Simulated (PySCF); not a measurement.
## Magnetisability: `InChI=1S/C4H9PS/c1-4-2-3-5(4)6/h4-5H,2-3H2,1H3/t4-/m1/s1`

Cartesian coordinates in Å; atom numbers follow the order of the lines, from 1:
```xyz
15

C    -1.6640   -0.4707    0.3068
C    -0.4937   -0.2727   -0.6399
C     0.8100   -0.9567   -0.1712
C     1.4479    0.2489    0.5456
P     0.3083    1.3999   -0.3625
S    -0.5509    2.9362    0.4220
H    -1.9979   -1.5070    0.2954
H    -2.4959    0.1682    0.0143
H    -1.3792   -0.2048    1.3243
H    -0.7864   -0.5077   -1.6651
H     0.6429   -1.8195    0.4724
H     1.4144   -1.2704   -1.0215
H     2.5195    0.3810    0.4083
H     1.2248    0.2695    1.6141
H     0.9957    1.6138   -1.5650
```

Computed, not measured: PySCF 2.14.0, GIAO PBE0/pcSseg-1 magnetisability, rotational g tensor and spin-rotation constants, non-relativistic, gas phase. Geometry: GFN2-xTB.

(1) What are the magnetisability and the molar susceptibility?

(2) Split it along the inertial axes a, b, c into diamagnetic and paramagnetic parts about the centre of mass, with the quadrupole moment.

(3) And the rotational g tensor?

Results:

(1) Isotropic -1359 × 10⁻³⁰ J/T², or -81.8 × 10⁻⁶ cm³/mol; principal values -1436, -1399, -1240 × 10⁻³⁰ J/T², anisotropy 180 × 10⁻³⁰ J/T² (root of half the summed squared differences of the principal values). The susceptibility is in cgs units.

(2) 
```
axis  χ (10⁻⁶ cm³/mol)  diamagnetic (10⁻⁶ cm³/mol)  paramagnetic (10⁻⁶ cm³/mol)  summed x² of all electrons (Å²)  quadrupole Θ (D Å)
   a             -85.7                      -442.7                        357.0                            151.0               -7.23
   b             -81.4                      -769.3                        687.9                             74.0               +4.03
   c             -78.4                      -954.4                        876.0                             30.4               +3.20
```
Anisotropies 2χaa − χbb − χcc = -11.7 and 2χbb − χaa − χcc = +1.3 × 10⁻⁶ cm³/mol. Θ is traceless in Buckingham's convention.

(3) 
```tsv
axis	rotational constant (GHz)	g	nuclear part	electronic part
a	3.8780	-0.0091	0.6412	-0.6504
b	1.7896	-0.0134	0.5649	-0.5784
c	1.4174	-0.0123	0.5710	-0.5834
```
Asymmetric top; isotopes 12C, 1H, 31P, 32S; no vibrational averaging.

Timing: the PySCF run behind this (15 atoms in its input) took 25 s of wall time on one thread of Intel Xeon 6975P-C, with a peak memory of 0.78 GiB. The host was shared, so the time is rough.
